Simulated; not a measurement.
Job for the program: R-B3LYP/def2-TZVPPD on CH4O (SMILES CO) with ghost functions. Files ending in .json are basis or fitting sets from the Basis Set Exchange.

Input:
```yaml
crystal:
  periodic: [false, false, false]
  atoms:
    - {symbol: C, position_ang: [0.33690447, -0.27052916, -0.27642208]}
    - {symbol: O, position_ang: [0.52992809, 0.78422274, 0.65793276]}
    - {symbol: H, position_ang: [-0.21442391, -1.10856820, 0.16176226]}
    - {symbol: H, position_ang: [1.32677896, -0.62096859, -0.56477889]}
    - {symbol: H, position_ang: [-0.18588020, 0.07090175, -1.17587299]}
    - {symbol: H, position_ang: [-0.33089921, 1.10811658, 0.94282948]}
basis:
  gaussian:
    orbitals: def2-TZVPPD.json
    ghost_atoms:
      - {symbol: C, position_ang: [1.31223371, 0.35261446, 3.99110318]}
      - {symbol: Si, position_ang: [-0.40749598, -0.29946120, 3.64883020]}
      - {symbol: H, position_ang: [1.78046671, 0.65884567, 3.05534824]}
      - {symbol: H, position_ang: [1.93201472, -0.41509169, 4.45821382]}
      - {symbol: H, position_ang: [1.27759705, 1.21262539, 4.66245499]}
      - {symbol: H, position_ang: [-1.26075707, 0.74295086, 3.01836124]}
      - {symbol: H, position_ang: [-1.08141625, -0.71255276, 4.90584942]}
      - {symbol: H, position_ang: [-0.37611731, -1.47276588, 2.74297008]}
hamiltonian:
  xc: {name: B3LYP}
scf: {lower_state_search: off}
```

It printed:

```
Functional definition: B3LYP
[...]
these checks for a lower state are left out or cut short: stability, starts, cluster_reference, orbital_swaps, neighbouring_geometries, increment
integrals: 0.29 GiB planned
1364 factors; their error is unknown
mean field: 1.54 GiB planned
mean field evaluation 1: about -3145.1029 eV, gradient 5.3e1 eV
mean field evaluation 2: about -3137.3630 eV, gradient 8.4e1 eV
mean field evaluation 4: about -3150.5313 eV, gradient 3.8e0 eV
mean field evaluation 8: about -3150.5485 eV, gradient 3.3e-2 eV
mean field -3150.54855093 eV, -115.7805237282 hartree, gradient 5.2e-6 eV, S^2 0.000000; 0 other end points of the search recorded, 0 dependent functions left out
reference -3150.54877849 eV, -115.7805320909 hartree; 9, 9 occupied and 323, 323 virtual orbitals, 1364 factors
Total energy: -3150.54877849 eV, -115.7805320909 hartree
Checks for a lower state left out: stability, starts, cluster_reference, orbital_swaps, neighbouring_geometries, increment
```

The run converged.

Cost: very roughly 4 core-seconds.
